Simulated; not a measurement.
We consider chalcopyrite AgGaSe₂, described by BLYP (plane waves, PAW).

Settings: plane-wave cutoff 520 eV, 8×8×8 k mesh, Fermi–Dirac smearing 0.01 eV, no spin polarisation, scalar-relativistic PAW data made under PBE.

The cell is scaled about its equilibrium volume:

Shape and atoms are relaxed at each volume.

| V (Å³/atom) | P (GPa) | c (Å) | a (Å) |
|---|---|---|---|
| 26.396 | 1.88 | 11.343 | 6.102 |
| 26.946 | 0.89 | 11.437 | 6.140 |
| 27.496 | 0.01 | 11.525 | 6.178 |
| 28.046 | -0.77 | 11.615 | 6.216 |
| 28.596 | -1.47 | 11.700 | 6.254 |

Note: the cell is over a tenth larger than the published one (another phase or state, or a fault of the published cell, is possible); the bulk modulus comes from volumes at which shape and atoms were relaxed.
